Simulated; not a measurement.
System: fluorine atom, F (charge 0, doublet).

Wanted: ionisation energy (to the triplet state of charge +1; each state is the SCF solution reached for its spin), in eV. Cores are frozen in the correlated levels unless marked. Open shells are spin-unrestricted. No spin-orbit coupling. No relativistic terms. Basis-set limits of correlation are two-point, X^-3; Hartree-Fock from the larger set. [CCSD(T)-MP2]/basis is that difference in the basis named.

Measured: 17.42 eV (NIST ASD by pymatgen's periodic table); it holds spin-orbit and relativistic effects, which these rows lack, and core correlation, which the frozen-core levels lack.

| level | program | ionisation energy (eV) | error against measurement |
|---|---|---|---|
| HF/aug-cc-pVQZ | unnamed code | 15.65 | -1.77 |
| PBE/def2-TZVPD | unnamed code | 17.65 | 0.23 |
| B3LYP/def2-TZVPD | unnamed code | 17.72 | 0.30 |
| wB97M-V/def2-TZVPD | unnamed code | 17.44 | 0.02 |
| RI-MP2/aug-cc-pVTZ | unnamed code | 17.31 | -0.11 |
| RI-MP2/def2-QZVPPD | unnamed code | 17.36 | -0.06 |
| SCS-MP2/def2-QZVPPD | unnamed code | 17.36 | -0.06 |
| RI-MP2/CBS(def2-TZVPPD,def2-QZVPPD)+[CCSD(T)-MP2]/def2-TZVPPD | unnamed code | 17.40 | -0.02 |
| CCSD(T)/CBS(def2-TZVPPD,def2-QZVPPD) | unnamed code | 17.41 | -0.01 |
| CCSD(T)/CBS(aug-cc-pVTZ,aug-cc-pVQZ) | unnamed code | 17.42 | 0.00 |

The program is a code for electronic structure.
